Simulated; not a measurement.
input.yaml

```yaml
crystal:
  periodic: [false, false, false]
  atoms:
    - { symbol: Al, position_ang: [0.0, 0.0, 0.0] }
    - { symbol: O, position_ang: [1.2704, 0.0, 1.5187] }
    - { symbol: H, position_ang: [0.3609, -0.2814, 1.8559] }
    - { symbol: H, position_ang: [1.7458, 0.0, 0.2228] }
    - { symbol: H, position_ang: [-1.351, 0.0, -0.78] }
basis:
  gaussian: { orbitals: def2-SVP }
hamiltonian:
  xc: pbe0
relax:
  f_tol: 0.15
  max_steps: 25
  restrain:
    - { distance: [1, 3], at: 2.21, k: 30.0 }
    - { distance: [0, 1], at: 1.78, k: 30.0 }
    - { distance: [0, 3], at: 1.56, k: 30.0 }
```

Run as:

```bash
$ dft run input.yaml --threads 1 --pin off --max-ram 2048MiB --backend cpu --events-out ev --progress --plain --runs-dir out
```

Hardware: 1 thread of Arm Neoverse V1 (shared host).

**Question.** Roughly how long does this run take, and how much memory?

**Answer.** 8.3 s, with a peak of 0.099 GiB, for 8 ionic steps.
